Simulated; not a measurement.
Data sheet: SiO2 (DFT)

SiO₂:
```xyz
12
Lattice="4.0816 0.0000 0.0000 0.0000 5.0408 0.0000 0.0000 0.0000 4.4959" Properties=species:S:1:pos:R:3 pbc="T T T"
Si     2.0408     1.7537     3.3719
Si     2.0408     3.2871     1.1240
Si     0.0000     0.7667     1.1240
Si     0.0000     4.2742     3.3719
O      1.0956     3.1110     2.6084
O      2.9860     1.9298     1.8876
O      0.9452     4.4503     0.3604
O      3.1363     0.5906     4.1355
O      3.1363     4.4503     1.8876
O      0.9452     0.5906     2.6084
O      2.9860     3.1110     4.1355
O      1.0956     1.9298     0.3604
```

Space group Pbcn (No. 60); conventional cell a = 4.082 Å, b = 5.041 Å, c = 4.496 Å, α = 90.00°, β = 90.00°, γ = 90.00°.

Method: plane-wave PAW PBEsol. Geometry: relaxed at this level of theory. Other levels are named where they apply.

**Cell and energy**

| Property | Result |
|---|---|
| Volume per atom | 7.71 Å³ |
| Density | 4.31 g/cm³ |
| Formation energy from the elements (no fitted shifts) | -2.69 eV/atom |

**Electronic structure**

| Quantity | Result |
|---|---|
| Band gap | 5.63 eV (smallest direct gap 5.63 eV) |
| Valence-band maximum | on the Y–Γ line, 98 % of the way from Y (k = 0.000, -0.010, 0.000 in fractions of the reciprocal vectors) |
| Conduction-band minimum | at Γ |
| Electron effective mass | 0.39, 0.42, 0.42 mₑ (principal values) |
| HSE06 gap on the PBEsol cell | 7.71 eV |

**Mechanics**

| Item | Value |
|---|---|
| Bulk modulus (Birch–Murnaghan fit) | 307 GPa |
| Pressure derivative B′ | 4.3 |
| Elastic constants (relaxed ions, GPa) | C11 = 534, C22 = 585, C33 = 655, C12 = 176, C13 = 167, C23 = 164, C44 = 205, C55 = 229, C66 = 252 |
| Mechanical stability | stable (all eigenvalues of C positive) |
| Hill bulk and shear moduli | 309 and 220 GPa |
| Young's modulus | 534 GPa |
| Poisson's ratio | 0.21 |
| Debye temperature from the elastic constants | 1190 K |

**Dielectric response**

| Quantity | Value |
|---|---|
| Electronic dielectric constant ε∞ (DFPT) | 3.48 (xx), 3.57 (yy), 3.62 (zz) |
| Born charges (a third of the trace) | Si +3.95, O -1.97 e |

Measured values beside these (the calculation is for a static lattice, so differences also hold thermal and zero-point effects unless the basis says static lattice):

| quantity | measured | PBEsol | basis and source |
|---|---|---|---|
| V (Å³/atom) | 7.57 | 7.71 | room temperature; 300 K; as given in Stixrude, Lithgow-Bertelloni (2024), HeFESTo parameters 010123, as shipped in burnman 2.1.0 |

The workflow started from a Materials Project entry (that database holds measured and hypothetical structures alike); the Crystallography Open Database copy checked does not list it. It is not the phase usual at ambient conditions (space group No. 92, 152, 154). Symmetry was held in the PBEsol relaxation; whether a distortion lowers the energy is not shown. The references are the lowest solids computed at this level, not always the standard phases (solids in place of the gases).

Potentials: the later of the program's two PAW sets.
